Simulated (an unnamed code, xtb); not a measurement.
## Relative energy of two isomers of C3H5FS

Structure I is `C[C@]1(F)CS1`, a singlet and structure II is `F[C@@H]1CCS1`, a singlet. Both are isolated molecules in the gas phase, relaxed with r2SCAN-D4/def2-SVP.

Quicker runs give these differences E(II) − E(I): GFN2-xTB −0.1 kcal/mol; HF/STO-3G −14.2 kcal/mol (at GFN2-xTB geometries); r2SCAN-D4/def2-SVP//GFN2-xTB +5.5 kcal/mol.

Question: Which of the two would you expect CCSD(T)/def2-SVP + ΔMP2/def2-TZVPP electronic energies to favour?

Answer: Structure I; the calculation gives E(II) − E(I) = +2.4 kcal/mol.

How the difference moves with the method:

```
                             level            geometry  E(II) − E(I) (kcal/mol)  departure from the last row (kcal/mol)  job, with rough time for the two
                          GFN2-xTB            GFN2-xTB                      −0.1                                    −2.5                      optimisation
                         HF/STO-3G            GFN2-xTB                     −14.2                                   −16.6              single point, 0.55 s
      r2SCAN-D4/def2-SVP//GFN2-xTB            GFN2-xTB                      +5.5                                    +3.1               single point, 3.3 s
                r2SCAN-D4/def2-SVP  r2SCAN-D4/def2-SVP                      +5.4                                    +3.0                optimisation, 38 s
                       HF/def2-SVP  r2SCAN-D4/def2-SVP                      +2.9                                    +0.5           part of the CCSD(T) run
                      MP2/def2-SVP  r2SCAN-D4/def2-SVP                      +5.9                                    +3.5           part of the CCSD(T) run
                  CCSD(T)/def2-SVP  r2SCAN-D4/def2-SVP                      +4.4                                    +2.0                      single point
CCSD(T)/def2-SVP + ΔMP2/def2-TZVPP  r2SCAN-D4/def2-SVP                      +2.4                                                        single point, 30 s
```

As drawn, both hold the same kinds of bond in the same numbers. Structure I has 1 methyl group, II 0. Structure I has a 3-membered ring, II a 4-membered ring.

HF/STO-3G puts the two in the other order. GFN2-xTB finds them nearly level. The largest departure from CCSD(T)/def2-SVP + ΔMP2/def2-TZVPP is that of HF/STO-3G, 16.6 kcal/mol. The last row adds to CCSD(T) the change of the MP2 difference between the two basis sets, here −2.0 kcal/mol.

With harmonic frequencies from r2SCAN-D4/def2-SVP (ideal gas, rigid rotor, one conformer each, 298.15 K, 1 atm): the zero-point term adds +1.0 kcal/mol; ΔH is +3.1 and ΔG +3.2 kcal/mol.

The correlated steps freeze 9 core orbitals. Run with the unnamed code, xtb 6.7.1; the last row on 2 threads of Intel(R) Xeon(R) Processor @ 2.70GHz on a shared host.
